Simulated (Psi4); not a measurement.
**CH5Si (SMILES C[SiH2]): a chain of runs**

Wanted: a series of 8 runs (UTPSSh-D3(BJ)/def2-SVP) of CH5Si. 

The results are computed with Psi4 1.11.

### Step 1. The system as given

The species is CH5Si (7 atoms), meant as a doublet with charge 0. SMILES: `C[SiH2]`. Geometry: relaxed at PBE0-D4/def2-TZVP.

Bond lengths: C1–Si2 1.875 Å, C1–H3 1.094 Å, C1–H4 1.092 Å, C1–H5 1.092 Å, Si2–H6 1.491 Å, Si2–H7 1.490 Å. Angles: C1–Si2–H6 111.8°, C1–Si2–H7 111.8°, Si2–C1–H3 110.5°, Si2–C1–H4 110.8°, Si2–C1–H5 110.8°, H6–Si2–H7 109.5°, H3–C1–H4 108.1°, H3–C1–H5 108.2°, H4–C1–H5 108.3°.

### Step 2. The energy at UTPSSh-D3(BJ)/def2-SVP (density fitting) (run 1)

Input file input.in:

```
memory 1600 MB

molecule {
  0 2
  C     -0.23168042    -1.51782802     0.17990193
  Si     0.33296974     1.95548859     0.59337400
  H     -0.38701591    -1.99347209    -1.82660927
  H      1.32129651    -2.61405815     0.98171272
  H     -1.97873223    -2.09324963     1.11399355
  H     -1.79807441     3.48919032    -0.42651119
  H      2.74123672     2.77411795    -0.61605072
  units bohr
  symmetry c1
}

set {
  basis def2-SVP
  reference uks
}

e, wfn = energy("tpssh-d3bj", return_wfn=True)
```

The run is started by

```console
$ psi4 -n 1 input.in input.out
```

input.out, cut to the lines that bear on the results:

```text
[...]
  Running in c1 symmetry.
[...]
  Nuclear repulsion =   55.683077169544077
[...]
  Multiplicity = 2
[...]
  Nalpha       = 13
  Nbeta        = 12
[...]
    Number of basis functions: 57
[...]
   @DF-UKS iter   1:  -330.24382214955364   -2.51961e-01   1.11423e-02 ADIIS/DIIS
[...]
   @DF-UKS iter   8:  -330.46562088806508   -4.86989e-09   4.70223e-07 DIIS
[...]
   @S^2 Observed:                7.520537186E-01
[...]
    Orbital Energies [Eh]
    ---------------------
    Alpha Occupied:
       1A    -65.973782     2A    -10.121833     3A     -5.217371
       4A     -3.572356     5A     -3.566949     6A     -3.566749
       7A     -0.682145     8A     -0.492858     9A     -0.400843
      10A     -0.398720    11A     -0.328292    12A     -0.320053
      13A     -0.197690
    Alpha Virtual:
      14A      0.033433    15A      0.059508    16A      0.076950
      17A      0.113051    18A      0.122722    19A      0.123794
      20A      0.198163    21A      0.317003    22A      0.357504
      23A      0.367870    24A      0.371291    25A      0.401875
[...]
  @DF-UKS Final Energy:  -330.46562088806508
   => Energetics <=
    Nuclear Repulsion Energy =             55.6830771695440774
    One-Electron Energy =                -565.4804886849781269
    Two-Electron Energy =                 204.8084750766650188
    DFT Exchange-Correlation Energy =     -25.4723216728664852
    Empirical Dispersion Energy =          -0.0043627764295347
    VV10 Nonlocal Energy =                  0.0000000000000000
    Total Energy =                       -330.4656208880651320
[...]
 Multipole Moments:
 ------------------------------------------------------------------------------------
     Multipole            Electronic (a.u.)      Nuclear  (a.u.)        Total (a.u.)
 ------------------------------------------------------------------------------------
 L = 1.  Multiply by 2.5417464519 to convert [e a0] to [Debye]
 Dipole X            :          0.3478349           -0.4025338           -0.0546990
 Dipole Y            :          1.8514057           -2.1903070           -0.3389013
 Dipole Z            :          1.3375493           -1.3721925           -0.0346432
 Magnitude           :                                                    0.3450308
[...]
```

It took 22 s on 1 thread of AMD EPYC 7R43 (Zen 3), shared host; peak memory 0.79 GiB.

### Step 3. The distorted shape: a single-point energy at UTPSSh-D3(BJ)/def2-SVP (density fitting) (run 2)

Input file ch5si.inp:

```
memory 1600 MB

molecule {
  0 2
  C     -0.134928    -0.840948    -0.064040
  Si     0.163872     0.997052     0.154760
  H     -0.204800    -1.054900    -0.966600
  H      0.686872    -1.421048     0.360260
  H     -1.059428    -1.145448     0.430260
  H     -0.963828     1.808652    -0.384940
  H      1.438272     1.430252    -0.485240
  symmetry c1
}

set {
  basis     def2-SVP
  reference uks
}

set reference uhf
set stability_analysis follow
set max_attempts 5
energy('scf')
set reference uks
set stability_analysis none
set guess read
set guess_mix false

E = energy('tpssh-d3bj2b')
print_variables()
```

The run is started by

```console
$ psi4 -i ch5si.inp -o ch5si.out -n 1
```

ch5si.out, cut to the lines that bear on the results:

```text
[...]
  Running in c1 symmetry.
[...]
  Nuclear repulsion =   56.392697844771966
[...]
  Multiplicity = 2
[...]
  Nalpha       = 13
  Nbeta        = 12
[...]
    Number of basis functions: 57
[...]
   @DF-UHF iter   1:  -329.45258017598098   -4.76682e-01   5.73428e-03 DIIS/ADIIS
[...]
   @DF-UKS iter   6:  -330.43984659734610   -3.11593e-08   8.05442e-07 DIIS
[...]
   @S^2 Observed:                7.520562536E-01
[...]
    Orbital Energies [Eh]
    ---------------------
    Alpha Occupied:
       1A    -65.973320     2A    -10.106102     3A     -5.217004
       4A     -3.572024     5A     -3.566588     6A     -3.566340
       7A     -0.698610     8A     -0.495154     9A     -0.418309
      10A     -0.400071    11A     -0.328084    12A     -0.319712
      13A     -0.198093
    Alpha Virtual:
      14A      0.036550    15A      0.059741    16A      0.075209
      17A      0.113896    18A      0.123263    19A      0.147077
      20A      0.202541    21A      0.317246    22A      0.350318
      23A      0.366645    24A      0.371945    25A      0.402724
[...]
  @DF-UKS Final Energy:  -330.43984659734610
   => Energetics <=
    Nuclear Repulsion Energy =             56.3926978447719662
    One-Electron Energy =                -566.7686746717520236
    Two-Electron Energy =                 205.4721040946627113
    DFT Exchange-Correlation Energy =     -25.5316005391722136
    Empirical Dispersion Energy =          -0.0043733258565714
    VV10 Nonlocal Energy =                  0.0000000000000000
    Total Energy =                       -330.4398465973461043
[...]
 Multipole Moments:
 ------------------------------------------------------------------------------------
     Multipole            Electronic (a.u.)      Nuclear  (a.u.)        Total (a.u.)
 ------------------------------------------------------------------------------------
 L = 1.  Multiply by 2.5417464519 to convert [e a0] to [Debye]
 Dipole X            :          0.3356565           -0.3922765           -0.0566199
 Dipole Y            :          1.8098040           -2.1588992           -0.3490952
 Dipole Z            :          1.1972448           -1.2396984           -0.0424536
 Magnitude           :                                                    0.3561960
[...]
```

Wall time 20 s (1 thread of AMD EPYC 7R43 (Zen 3), shared host); peak memory 0.79 GiB.

Runs 3 to 4 aren't shown in full; the table further down has their settings and results.

### Step 4. The distorted shape: the energy at UTPSSh-D3(BJ)/def2-SVP (density fitting) (run 5)

Input file ch5si.in:

```
memory 1600 MB

molecule mol {
  0 2
  C     -0.081498    -0.677344     0.626124
  Si     0.217302     1.160656     0.844924
  H     -0.204800    -1.054900    -0.966600
  H      0.740302    -1.257444     1.050424
  H     -1.005998    -0.981844     1.120424
  H     -0.910398     1.972256     0.305224
  H      1.491702     1.593856     0.204924
  units angstrom
  symmetry c1
}

set globals {
  basis def2-SVP
  reference uks
}

set reference uhf
set stability_analysis follow
set max_attempts 5
energy('scf')
set reference uks
set stability_analysis none
set guess read
set guess_mix false

e, wfn = energy('tpssh-d3(bj)', return_wfn=True)
print_variables()
```

The run is started by

```console
$ psi4 ch5si.in ch5si.out -n 1
```

ch5si.out, cut to the lines that bear on the results:

```text
[...]
  Running in c1 symmetry.
[...]
  Nuclear repulsion =   54.137486259234805
[...]
  Multiplicity = 2
[...]
  Nalpha       = 13
  Nbeta        = 12
[...]
    Number of basis functions: 57
[...]
   @DF-UHF iter   1:  -329.39201241552098   -7.40595e-01   5.06705e-03 DIIS/ADIIS
[...]
   @DF-UKS iter   8:  -330.39727072205636   -1.51491e-07   8.84877e-07 DIIS
[...]
   @S^2 Observed:                7.627066181E-01
[...]
    Orbital Energies [Eh]
    ---------------------
    Alpha Occupied:
       1A    -65.979688     2A    -10.158614     3A     -5.222962
       4A     -3.577870     5A     -3.572466     6A     -3.572443
       7A     -0.663952     8A     -0.494088     9A     -0.406912
      10A     -0.341372    11A     -0.332332    12A     -0.321411
      13A     -0.202765
    Alpha Virtual:
      14A     -0.031958    15A      0.046930    16A      0.055859
      17A      0.079999    18A      0.113954    19A      0.123762
      20A      0.191886    21A      0.314547    22A      0.354238
      23A      0.368522    24A      0.391745    25A      0.413773
[...]
  @DF-UKS Final Energy:  -330.39727072205636
   => Energetics <=
    Nuclear Repulsion Energy =             54.1374862592348052
    One-Electron Energy =                -562.3215559874821565
    Two-Electron Energy =                 203.1460558374251377
    DFT Exchange-Correlation Energy =     -25.3541994830955595
    Empirical Dispersion Energy =          -0.0050573481385623
    VV10 Nonlocal Energy =                  0.0000000000000000
    Total Energy =                       -330.3972707220563052
[...]
 Multipole Moments:
 ------------------------------------------------------------------------------------
     Multipole            Electronic (a.u.)      Nuclear  (a.u.)        Total (a.u.)
 ------------------------------------------------------------------------------------
 L = 1.  Multiply by 2.5417464519 to convert [e a0] to [Debye]
 Dipole X            :          0.4159891           -0.4367324           -0.0207432
 Dipole Y            :          2.1212510           -2.2950243           -0.1737733
 Dipole Z            :          1.9753746           -1.8139428            0.1614318
 Magnitude           :                                                    0.2380917
[...]
```

Run time: 23 s. Hardware: 1 thread of AMD EPYC 7R43 (Zen 3), shared host; peak memory 0.78 GiB.

Runs 6 to 7 aren't shown in full; the table further down has their settings and results.

(Part 1 of 2 ends here.)
